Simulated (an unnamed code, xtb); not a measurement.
# Ligand exchange: SiH2(SiH3)Cl + C2H4ClF → SiH2(SiH3)F + C2H4Cl2

Species: SiH2(SiH3)Cl, singlet; C2H4ClF (1-chloro-2-fluoroethane) `FCCCl`, singlet; SiH2(SiH3)F, singlet; C2H4Cl2 (1,2-dichloroethane) `ClCCCl`, singlet. The partners trade Cl for F: Si–Cl and C–F bonds give way to Si–F and C–Cl.

Shapes, held fixed at every level: PBE0-D4/def2-TZVP. Flexible molecules stand in one conformer, not always the lowest. Programs: unnamed code, xtb 6.7.1. The zero-point and thermal change to 298 K, harmonic and unscaled (PBE0-D4/def2-TZVP), is -1.1 kJ/mol.

| level | kind | ΔH(298 K) (kJ/mol) | less CCSD(T)/CBS estimate |
| --- | --- | --- | --- |
| GFN1-xTB | semi-empirical | -21.6 | +31.2 |
| HF/def2-SVP | Hartree–Fock | -21.3 | +31.5 |
| SPW92/def2-TZVPP | LDA | -42.3 | +10.5 |
| B3LYP-D4/def2-TZVPP | global hybrid | -46.3 | +6.5 |
| BHLYP-D4/def2-TZVPP | global hybrid | -45.7 | +7.1 |
| wB97X-V/def2-TZVPP | range-separated hybrid | -44.5 | +8.3 |
| MP2/def2-SVP | perturbation theory | -39.4 | +13.4 |
| MP2/def2-TZVPP | perturbation theory | -56.0 | -3.2 |
| CCSD(T)/CBS estimate | coupled cluster or CI | -52.8 | 0.0 |

The highest level, CCSD(T)/CBS estimate, gives ΔH(298 K) = -52.8 kJ/mol; the levels span -56.0 to -21.3. The column of differences is taken from that level and isn't an error. No measured value is set beside it here. The CBS estimate extrapolates MP2 from def2-TZVPP and def2-QZVPP and adds CCSD(T) − MP2 in the triple-zeta set, cores frozen.

Time and hardware: 1 to 4 threads of various AMD EPYC, Arm Neoverse and Intel Xeon processors (where recorded). PBE0-D4/def2-TZVP vibrational analysis in the unnamed code (4 runs, 8 atoms), 27 to 69 s each on 2 to 4 threads. The times give a sense of scale. Some hosts were shared, and the unnamed code was a development build.
